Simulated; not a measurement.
Relaxations of different proposals for one formula. Disilane, drawn as [SiH3][SiH3]. Multiplicity 1 throughout.

Start A:

```xyz
8

Si    -1.1464     0.1191    -0.0211
Si     1.1461    -0.1189     0.0202
H     -1.7866    -0.7716    -0.9934
H     -1.5627     1.4794    -0.3744
H     -1.7641    -0.1765     1.2750
H      1.8210     0.7789    -0.9218
H      1.5765    -1.4770    -0.3250
H      1.7160     0.1664     1.3404
```
Charge 0, spin multiplicity 1.

The numbers are results of PBE/def2-TZVP, restricted, not measurements.

```csv
,start,first stationary point,final structure,point group; torsions H3-Si1-Si2-H6 (°),ΔE (kcal/mol)
A,torsions set: H3-Si1-Si2-H6 = 90 deg,minimum,same bonds,D3d; 60,0.0
B,torsions set: H3-Si1-Si2-H6 = 60 deg,minimum,same bonds,D3d; 60,0.0
C,torsions set: H3-Si1-Si2-H6 = 180 deg,minimum,same bonds,D3d; 180,0.0
D,torsions set: H3-Si1-Si2-H6 = 120 deg,"first-order saddle (D3h; mode on H; against the end: another conformation, H–Si–Si–H torsions 0/120° against 60°)",same bonds,D3d; -180,0.0
E,flat 2D drawing taken as the geometry,saddle of order 4 (D2h; mode on H),same bonds,D3d; 60,0.0
```

A symmetric start tends to keep its symmetry and may stop on a saddle point; such points were followed down their imaginary modes. ΔE is the electronic energy of the final structure above the lowest one found. Bonds are judged by distance (1.2 times the sum of covalent radii, 1.32 for bridging hydrogen, 1.5 where pieces are held stiffly; atoms across a flat four-ring of two O, N, S or halogen bridges, and doubly bridged s-block atoms, are not joined). An optimiser finds the nearest stationary point, so a lower structure may exist.
